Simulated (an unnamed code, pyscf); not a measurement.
propene (H₂C=CH–CH₃) -> acetylene (HC≡CH) + methane (CH₄), an elimination on the singlet surface: C–C, C–H broken, C–H formed. PySCF, gas phase, ωB97X-D3(BJ)/def2-SVP geometries. Wave-function energies: unnamed code, frozen core, RHF or UHF references. In kcal/mol, from the reactant's lowest minimum found.

```json
[
 {"level": "r²SCAN/def2-TZVP", "barrier": "112.51", "reaction energy": "+39.63"},
 {"level": "M06-2X/def2-TZVP", "barrier": "117.70", "reaction energy": "+36.91"},
 {"level": "CCSD(T)/cc-pV(D+d)Z", "barrier": "119.62", "reaction energy": "+37.64"},
 {"level": "CCSDT(Q)/cc-pV(D+d)Z", "barrier": "(withheld)", "reaction energy": "(withheld)"},
 {"level": "CCSD(T)/cc-pV(T+d)Z", "barrier": "118.22", "reaction energy": "+35.63"},
 {"level": "CCSD(T)/cc-pV(Q+d)Z", "barrier": "(withheld)", "reaction energy": "+35.74"}
]
```

### Question
What belongs in the gaps?

### Answer

- CCSDT(Q)/cc-pV(D+d)Z, barrier: 118.91
- CCSDT(Q)/cc-pV(D+d)Z, reaction energy: +37.49
- CCSD(T)/cc-pV(Q+d)Z, barrier: 117.98

In cc-pV(D+d)Z, going from CCSD(T) to CCSDT(Q) shifts the barrier by -0.71 and the reaction energy by -0.14 kcal/mol. With HF in the quadruple-zeta basis and the correlation energy extrapolated as X⁻³ from X = 3, 4, CCSD(T) gives 118.01 and +35.88; adding the double-zeta shift gives ΔE‡ = 117.30 and ΔE = +35.74 kcal/mol, without core correlation, relativity or geometry relaxation at these levels. At the saddle there is also a short C–H contact that neither side keeps. This saddle turned up in a search for another step; its sides and bond changes are read from the two ends of the descent. This is the saddle that the search found; another between the same sides may lie lower.
